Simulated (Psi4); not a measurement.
# CH5NSi (SMILES C[Si]N), step by step, part 2 of 3

Psi4 1.11. Earlier steps stand in the parts before.

### Step 4. The doublet cation: a geometry optimisation at UCAM-B3LYP/def2-SVPD (density fitting) (run 3)

input.in

```
memory 1600 mb

molecule m {
  1 2
  C     -0.661354     0.825128    -0.559107
  Si     0.959991     0.661503     0.440088
  N      0.940546    -1.047321     0.678713
  H     -1.036342    -0.114821    -0.992444
  H     -0.557327     1.564405    -1.367941
  H     -1.443894     1.221777     0.110924
  H      1.660150    -1.522153     1.208686
  H      0.239405    -1.689620     0.324774
  units angstrom
  symmetry c1
}

set globals {
  basis def2-SVPD
  reference uks
  geom_maxiter 50
}

opt("cam-b3lyp")
print_variables()
```

Started as:

```console
$ psi4 input.in input.out -n 1
```

input.out:

```text
Psi4 1.11 release

gradient() will perform analytic gradient computation.

   => Loading Basis Set <=

    Name: DEF2-SVPD
    Role: ORBITAL
    Keyword: BASIS

         ---------------------------------------------------------
                                   SCF
                              UKS Reference
                        1 Threads,   1525 MiB Core
         ---------------------------------------------------------

  ==> Geometry <==

    Molecular point group: c1
    Full point group: C1

    Geometry (in Angstrom), charge = 1, multiplicity = 2:

       Center              X                  Y                   Z               Mass
    ------------   -----------------  -----------------  -----------------  -----------------
         C           -1.185675084175     0.601505530739    -0.802849856404    12.000000000000
         SI           0.435669915825     0.437880530739     0.196345143596    27.976926534650
         N            0.416224915825    -1.270943469261     0.434970143596    14.003074004430
[... 4 lines of this table left out ...]
         H           -0.284916084175    -1.913242469261     0.081031143596     1.007825032230

  Running in c1 symmetry.

  Rotational constants: A =      0.64818  B =      0.24908  C =      0.18613 [cm^-1]
  Rotational constants: A =  19431.88253  B =   7467.37126  C =   5580.13396 [MHz]
  Nuclear repulsion =   99.733557300027925

  Charge       = 1
  Multiplicity = 2
  Electrons    = 31
  Nalpha       = 16
  Nbeta        = 15

  ==> Algorithm <==

  SCF Algorithm Type is DF.
  DIIS enabled.
  MOM disabled.
  Fractional occupation disabled.
  Guess Type is SAD.
  Energy threshold   = 1.00e-08
  Density threshold  = 1.00e-08
  Integral threshold = 1.00e-12

  ==> Primary Basis <==

  Basis Set: DEF2-SVPD
    Blend: DEF2-SVPD
    Number of shells: 46
    Number of basis functions: 104
    Number of Cartesian functions: 110
    Spherical Harmonics?: true
    Max angular momentum: 2

  ==> DFT Potential <==

   => LibXC <=

    Version 7.1.2

   => Composite Functional: CAM-B3LYP <=

    CAM-B3LYP Hyb-GGA Exchange-Correlation Functional

    Deriv               =              1
    GGA                 =           TRUE
    Meta                =          FALSE

    Exchange Hybrid     =           TRUE
    MP2 Hybrid          =          FALSE

   => Exchange Functionals <=

    0.3500         Becke 88 [omega = 0.3300]
    0.4600   Short-range recipe for B88 functional - erf [omega = 0.3300]

   => Exact (HF) Exchange <=

    0.4600            HF,LR [omega = 0.3300]
    0.1900               HF

   => Correlation Functionals <=

    0.1900   Vosko, Wilk & Nusair (VWN5)
    0.8100   Lee, Yang & Parr

   => LibXC Density Thresholds  <==

    XC_HYB_GGA_XC_CAM_B3LYP:  1.00E-14

   => Molecular Quadrature <=

    Radial Scheme          =       TREUTLER
    Pruning Scheme         =           NONE
    Nuclear Scheme         =       TREUTLER

    Blocking Scheme        =         OCTREE
    BS radius alpha        =              1
    Pruning alpha          =              1
    Radial Points          =             75
    Spherical Points       =            302
    Total Points           =         174003
    Total Blocks           =           1344
    Max Points             =            256
    Max Functions          =            104
    Weights Tolerance      =       1.00E-15

   => Loading Basis Set <=

    Name: (DEF2-SVPD AUX)
    Role: JKFIT
    Keyword: DF_BASIS_SCF

  ==> Integral Setup <==

  DFHelper Memory: AOs need 0.093 GiB; user supplied 0.656 GiB.
  SCF_SUBTYPE=INCORE selected. In-core MEM_DF algorithm will be used.
  Using in-core AOs.

  ==> MemDFJK: Density-Fitted J/K Matrices <==

    J tasked:                   Yes
    K tasked:                   Yes
    wK tasked:                  Yes
    Omega:                3.300E-01
    Memory [MiB]:               671
    Algorithm:                 Core
    Schwarz Cutoff:           1E-12
    Mask sparsity (%):       0.1664
    Fitting Condition:        1E-10

   => Auxiliary Basis Set <=

  Basis Set: (DEF2-SVPD AUX)
    Blend: DEF2-UNIVERSAL-JKFIT
    Number of shells: 118
    Number of basis functions: 370
    Number of Cartesian functions: 437
    Spherical Harmonics?: true
    Max angular momentum: 4

  Cached 100.0% of DFT collocation blocks in 0.462 [GiB].

  Minimum eigenvalue in the overlap matrix is 3.7263497386E-04.
  Reciprocal condition number of the overlap matrix is 4.4653006623E-05.
    Using symmetric orthogonalization.

  ==> Pre-Iterations <==

  SCF Guess: Superposition of Atomic Densities via on-the-fly atomic UHF (no occupation information).

   -------------------------
    Irrep   Nso     Nmo
   -------------------------
     A        104     104
   -------------------------
    Total     104     104
   -------------------------

  ==> Iterations <==

                           Total Energy        Delta E     RMS |[F,P]|

[... 7 lines left out ...]
   @DF-UKS iter   7:  -384.84818041639511   -3.16599e-05   1.49274e-05 DIIS
[... 16 lines left out ...]
   @S^2 Expected:                7.500000000E-01
[... 55 lines left out ...]
    DFT Exchange-Correlation Energy =     -25.8898956752670522
[... 153 lines left out ...]
	Measures of convergence in internal coordinates in au.
[... 151 lines left out ...]
   @DF-UKS iter   4:  -384.86368745050652   -3.72589e-05   2.86794e-05 DIIS
[... 8 lines left out ...]
  Energy and wave function converged.
[... 26 lines left out ...]
    One-Electron Energy =                -719.9242120926985535
[... 73 lines left out ...]
    Weights Tolerance      =       1.00E-15
[... 168 lines left out ...]
   @DF-UKS iter   2:  -384.86506591391003   -1.29289e-04   9.36093e-05 DIIS
[... 8 lines left out ...]
   @DF-UKS iter  11:  -384.86511796949816   -2.37037e-11   8.11909e-09 DIIS
[... 26 lines left out ...]
    Nuclear Repulsion Energy =            100.9494887298237131
[... 31 lines left out ...]
 Dipole Z            :          1.6099113           -1.5536067            0.0563046
[... 210 lines left out ...]
   @DF-UKS iter   1:  -384.86521012388670   -6.37540e-03   4.39001e-05 DIIS
[... 8 lines left out ...]
   @DF-UKS iter  10:  -384.86522672176687   -1.82467e-11   6.24875e-09 DIIS
[... 26 lines left out ...]
    Nuclear Repulsion Energy =            100.7260815517040271
[... 31 lines left out ...]
 Dipole Z            :          1.5873689           -1.5338031            0.0535657
[... 210 lines left out ...]
   @DF-UKS iter   1:  -384.86525343068615   -1.54440e-03   3.08821e-05 DIIS
[... 8 lines left out ...]
   @DF-UKS iter  10:  -384.86526183459648   -6.99174e-12   3.89345e-09 DIIS
[... 26 lines left out ...]
    Nuclear Repulsion Energy =            100.6845475962727079
[... 31 lines left out ...]
 Dipole Z            :          1.5814135           -1.5294086            0.0520049
[... 204 lines left out ...]
   @DF-UKS iter   1:  -384.86526385337623    3.17780e-04   1.20820e-05 DIIS
[... 8 lines left out ...]
  Energy and wave function converged.
[... 26 lines left out ...]
    One-Electron Energy =                -721.4513469573181510
[... 73 lines left out ...]
    Weights Tolerance      =       1.00E-15
[... 150 lines left out ...]
   @DF-UKS iter   2:  -384.86526671641258   -4.39153e-06   6.46508e-06 DIIS
[... 8 lines left out ...]
  Energy and wave function converged.
[... 26 lines left out ...]
    One-Electron Energy =                -721.4413070288896961
[... 73 lines left out ...]
    Weights Tolerance      =       1.00E-15
[... 150 lines left out ...]
   @DF-UKS iter   2:  -384.86526810549572   -4.11386e-06   4.96034e-06 DIIS
[... 16 lines left out ...]
   @Spin Contamination Metric:   3.516591264E-03
[... 18 lines left out ...]
    Two-Electron Energy =                 261.8041183403073546
[... 120 lines left out ...]
	                                 ==> Convergence Check <==
[... 115 lines left out ...]
   @DF-UKS iter   3:  -384.86526860781771   -5.95230e-06   1.12139e-05 DIIS
[... 8 lines left out ...]
  Energy and wave function converged.
[... 26 lines left out ...]
    One-Electron Energy =                -721.4149024946070767
[... 73 lines left out ...]
    Weights Tolerance      =       1.00E-15
[... 168 lines left out ...]
   @DF-UKS iter   2:  -384.86524981586854   -1.00898e-04   3.36151e-05 DIIS
[... 8 lines left out ...]
   @DF-UKS iter  11:  -384.86527545473990   -9.66338e-12   4.99575e-09 DIIS
[... 26 lines left out ...]
    Nuclear Repulsion Energy =            100.6650909934590459
[... 31 lines left out ...]
 Dipole Z            :          1.8090177           -1.7645357            0.0444820
[... 192 lines left out ...]
   @DF-UKS iter   1:  -384.86500323598165   -7.96950e-03   1.26206e-04 DIIS/ADIIS
[... 8 lines left out ...]
   @DF-UKS iter  10:  -384.86527964506558   -1.76897e-10   2.65743e-08 DIIS
[... 23 lines left out ...]
  @DF-UKS Final Energy:  -384.86527964508804
[... 34 lines left out ...]
 Dipole Y            :          0.6770975           -0.8559680           -0.1788705
[... 198 lines left out ...]
   @DF-UKS iter   0:  -384.86523184856941   -3.84865e+02   1.57093e-04
[... 8 lines left out ...]
   @DF-UKS iter   9:  -384.86528052887979   -3.70051e-11   8.81314e-09 DIIS
[... 63 lines left out ...]
    Nuclear Repulsion Energy =            100.6776420327676647
[... 31 lines left out ...]
 Dipole Z            :          2.0036722           -1.9707681            0.0329041
[... 4 lines left out ...]
	total time  =         15 seconds =       0.25 minutes

         ------------------------------------------------------------
                                   SCF GRAD
         ------------------------------------------------------------

  ==> Geometry <==

    Molecular point group: c1
    Full point group: C1

    Geometry (in Angstrom), charge = 1, multiplicity = 2:

       Center              X                  Y                   Z               Mass
    ------------   -----------------  -----------------  -----------------  -----------------
         C           -1.160822981443     0.804854877412    -0.851384214119    12.000000000000
         SI           0.277004072195     0.326820043235     0.213908748041    27.976926534650
         N            0.642365149603    -1.275907714488     0.453783846889    14.003074004430
[... 4 lines of this table left out ...]
         H            0.120142126827    -2.051449328692     0.045988695519     1.007825032230

  Nuclear repulsion =  100.677642032767665

   => Molecular Quadrature <=

    Radial Scheme          =       TREUTLER
    Pruning Scheme         =           NONE
    Nuclear Scheme         =       TREUTLER

    Blocking Scheme        =         OCTREE
    BS radius alpha        =              1
    Pruning alpha          =              1
    Radial Points          =             75
    Spherical Points       =            302
    Total Points           =         174199
    Total Blocks           =           1346
    Max Points             =            256
    Max Functions          =            104
    Weights Tolerance      =       1.00E-15

  -Total Gradient:
     Atom            X                  Y                   Z
    ------   -----------------  -----------------  -----------------
       1        0.000104899107     0.000035547349     0.000006474302
       2       -0.000025705055    -0.000013687467     0.000001497710
       3        0.000029398004     0.000024500208     0.000031290856
[... 4 lines of this table left out ...]
       8        0.000013141369    -0.000016505597     0.000010224593

	total time  =          4 seconds =       0.07 minutes

    			-----------------------------------------

    			 OPTKING 3.0: for geometry optimizations

    			        with contributions from

    			-----------------------------------------

	                            ===> Fragment 1 <==

	 Z (Atomic Numbers)          Masses                          Geom
	       6.000000            12.000000         -2.19363752  1.52095529 -1.60888299
	      14.000000            27.976927          0.52346183  0.61760037  0.40422895
	       7.000000            14.003074          1.21389421 -2.41111614  0.85752719
[... 4 lines of this table left out ...]
	       1.000000             1.007825          0.22703572 -3.87667739  0.08690604

	 - Coordinate -           - BOHR/RAD -       - ANG/DEG -
	 R(1,2)           =         3.500186           1.852218
	 R(1,4)           =         2.080853           1.101140
	 R(1,5)           =         2.079877           1.100623
[... 18 lines of this table left out ...]
	 D(3,2,1,6)       =         2.093451         119.945898

	        --- Internal Coordinate Step in ANG or DEG, aJ/ANG or AJ/DEG ---
	-------------------------------------------------------------------------------
	           Coordinate      Previous         Force          Change          New
	           ----------      --------        ------          ------        ------
	               R(1,2)       1.85222        0.00006        0.00002       1.85224
	               R(1,4)       1.10114       -0.00010       -0.00004       1.10110
	               R(1,5)       1.10062        0.00004        0.00008       1.10071
[... 18 lines of this table left out ...]
	           D(3,2,1,6)     119.94590        0.00000        0.84968     120.79558
	-------------------------------------------------------------------------------

	                                 ==> Convergence Check <==

	Measures of convergence in internal coordinates in au.

	Criteria marked as inactive (o), active & met (*), and active & unmet ( ).

	----------------------------------------------------------------------------------------------
	   Step    Total Energy     Delta E     Max Force     RMS Force      Max Disp      RMS Disp
	----------------------------------------------------------------------------------------------
	  Convergence Criteria     1.00e-06 *    3.00e-04 *             o    1.20e-03 *             o
	----------------------------------------------------------------------------------------------
	    12    -384.86528053   -8.84e-07 *    5.19e-05 *    1.90e-05 o    1.48e-02      5.26e-03 o  ~
	----------------------------------------------------------------------------------------------

Next Geometry in Ang
	Fragment 1 (Ang)

	    C  -1.1620221178   0.8046913360  -0.8500677694
	   Si   0.2725342582   0.3264912070   0.2195924903
	    N   0.6431054961  -1.2759926742   0.4528065008
[... 4 lines of this table left out ...]
	    H   0.1256154578  -2.0515252086   0.0390328466

    Final optimized geometry and variables:
    Molecular point group: c1
    Full point group: C1

    Geometry (in Angstrom), charge = 1, multiplicity = 2:

    C           -1.160822981443     0.804854877412    -0.851384214119
    SI           0.277004072195     0.326820043235     0.213908748041
    N            0.642365149603    -1.275907714488     0.453783846889
[... 4 lines of this table left out ...]
    H            0.120142126827    -2.051449328692     0.045988695519

  Variable Map:
  ----------------------------------------------------------------------------
  "CURRENT ENERGY"              =>    -384.865280528880
  "CURRENT REFERENCE ENERGY"    =>    -384.865280528880
  "DD SOLVATION ENERGY"         =>       0.000000000000
  "DFT FUNCTIONAL TOTAL ENERGY" =>    -384.865280528880
  "DFT TOTAL ENERGY"            =>    -384.865280528880
  "DFT VV10 ENERGY"             =>       0.000000000000
  "DFT XC ENERGY"               =>     -25.916832502350
  "GRID ELECTRONS ALPHA"        =>      15.999999100364
  "GRID ELECTRONS BETA"         =>      14.999999057845
  "GRID ELECTRONS TOTAL"        =>      30.999998158209
  "NUCLEAR REPULSION ENERGY"    =>     100.677642032768
  "ONE-ELECTRON ENERGY"         =>    -721.426772269261
  "OPTIMIZATION ITERATIONS"     =>      12.000000000000
  "PCM POLARIZATION ENERGY"     =>       0.000000000000
  "PE ENERGY"                   =>       0.000000000000
  "SCF ITERATION ENERGY"        =>    -384.865280528880
  "SCF ITERATIONS"              =>       9.000000000000
  "SCF TOTAL ENERGY"            =>    -384.865280528880
  "TWO-ELECTRON ENERGY"         =>     261.800682209964
  "XC GRID RADIAL POINTS"       =>      75.000000000000
  "XC GRID SPHERICAL POINTS"    =>     302.000000000000
  "XC GRID TOTAL POINTS"        =>  174199.000000000000

  Array Variable Map:
  ----------------------------------------------------------------------------
  "CURRENT DIPOLE"              =>       0.048495084773 ... 0.032904110990 1 by 3
  "CURRENT GRADIENT"            =>       0.000104899107 ... 0.000010224593 8 by 3
  "DFT TOTAL GRADIENT"          =>       0.000104899107 ... 0.000010224593 8 by 3
  "SCF DIPOLE"                  =>       0.048495084773 ... 0.032904110990 1 by 3
  "SCF TOTAL ENERGIES"          =>    -384.865231848569 ... -384.865280528880 1 by 10
  "SCF TOTAL GRADIENT"          =>       0.000104899107 ... 0.000010224593 8 by 3

    Psi4 run time: 0:04:41.68

[set-up sections that repeat, and orbital energies of the middle runs, are left out above]
```

Standard output:

```text
Optimizer: Optimization complete!
```

It took 4.7 min on 1 thread of AMD EPYC 7R43 (Zen 3), shared host; peak memory 0.83 GiB.

Steps, from the record of the run:

| step | energy from the first frame kept (eV) | largest force (eV/Å) |
| --- | --- | --- |
| 0 | 0.0000 | 3.4979 |
| 1 | -0.4221 | 1.0433 |
| 2 | -0.4606 | 0.2030 |
| 3 | -0.4636 | 0.0460 |
| 4 | -0.4645 | 0.0279 |
| 5 | -0.4647 | 0.0141 |
| 6 | -0.4647 | 0.0111 |
| 7 | -0.4647 | 0.0075 |
| 8 | -0.4648 | 0.0148 |
| 9 | -0.4649 | 0.0178 |
| 10 | -0.4650 | 0.0113 |
| 11 | -0.4651 | 0.0057 |

After the run. Bond lengths: C1–Si2 1.852 Å, Si2–N3 1.661 Å, C1–H4 1.101 Å, C1–H5 1.101 Å, C1–H6 1.101 Å, N3–H7 1.018 Å, N3–H8 1.020 Å. Angles: C1–Si2–N3 120.2°, Si2–C1–H4 109.0°, Si2–C1–H5 109.7°, Si2–C1–H6 109.6°, Si2–N3–H7 123.3°, Si2–N3–H8 124.3°, H4–C1–H5 110.2°, H4–C1–H6 110.2°, H5–C1–H6 108.1°, H7–N3–H8 112.4°.

### Step 5. The doublet anion: the energy at UCAM-B3LYP/def2-SVPD (density fitting) (run 4)

ch5nsi.xyz

```xyz
8
CH5NSi
C     -0.661354     0.825128    -0.559107
Si     0.959991     0.661503     0.440088
N      0.940546    -1.047321     0.678713
H     -1.036342    -0.114821    -0.992444
H     -0.557327     1.564405    -1.367941
H     -1.443894     1.221777     0.110924
H      1.660150    -1.522153     1.208686
H      0.239405    -1.689620     0.324774
```

run.py

```python
import psi4

psi4.set_memory(1600000000)
psi4.set_num_threads(1)
psi4.core.set_output_file('output.dat', False)

with open('ch5nsi.xyz') as f:
    atoms = ''.join(f.readlines()[2:])
molecule = psi4.geometry('-1 2\n' + atoms + 'symmetry c1')

options = {'basis': 'def2-SVPD', 'reference': 'uks'}
psi4.set_options(options)

E = psi4.energy('CAM-B3LYP')
print(f'total energy {E:.8f} hartree = {E * 27.211386:.5f} eV')
for k, v in sorted(psi4.core.scalar_variables().items()):
    print(f'{k:45s} {v:18.10f}')
```

Started as:

```console
$ python run.py
```

output.dat, shortened:

```text
[...]
  Running in c1 symmetry.
[...]
  Nuclear repulsion =   99.733557300027925
[...]
  Multiplicity = 2
[...]
  Nalpha       = 17
  Nbeta        = 16
[...]
    Number of basis functions: 104
[...]
   @DF-UKS iter   1:  -384.70173979641379   -2.73977e-01   8.63103e-03 ADIIS/DIIS
[...]
   @DF-UKS iter  10:  -385.12761512567056   -6.30662e-08   4.63054e-07 DIIS
[...]
   @S^2 Observed:                7.592310811E-01
[...]
  @DF-UKS Final Energy:  -385.12761512567056
   => Energetics <=
    Nuclear Repulsion Energy =             99.7335573000279254
    One-Electron Energy =                -734.7733281403229739
    Two-Electron Energy =                 276.1140959373169608
    DFT Exchange-Correlation Energy =     -26.2019402226924072
    Empirical Dispersion Energy =           0.0000000000000000
    VV10 Nonlocal Energy =                  0.0000000000000000
    Total Energy =                       -385.1276151256705589
[...]
```

The script printed:

```text
total energy -385.12761513 hartree = -10479.85619 eV
CURRENT ENERGY                                   -385.1276151257
CURRENT REFERENCE ENERGY                         -385.1276151257
DD SOLVATION ENERGY                                 0.0000000000
DFT FUNCTIONAL TOTAL ENERGY                      -385.1276151257
DFT TOTAL ENERGY                                 -385.1276151257
DFT VV10 ENERGY                                     0.0000000000
DFT XC ENERGY                                     -26.2019402227
GRID ELECTRONS ALPHA                               16.9999979884
GRID ELECTRONS BETA                                15.9999961137
GRID ELECTRONS TOTAL                               32.9999941021
NUCLEAR REPULSION ENERGY                           99.7335573000
ONE-ELECTRON ENERGY                              -734.7733281403
PCM POLARIZATION ENERGY                             0.0000000000
PE ENERGY                                           0.0000000000
SCF ITERATION ENERGY                             -385.1276151257
SCF ITERATIONS                                     10.0000000000
SCF TOTAL ENERGY                                 -385.1276151257
TWO-ELECTRON ENERGY                               276.1140959373
XC GRID RADIAL POINTS                              75.0000000000
XC GRID SPHERICAL POINTS                          302.0000000000
XC GRID TOTAL POINTS                           174003.0000000000
```

It took 21 s on 1 thread of AMD EPYC 7R43 (Zen 3), shared host; peak memory 0.77 GiB.

(Part 2 of 3 ends here.)
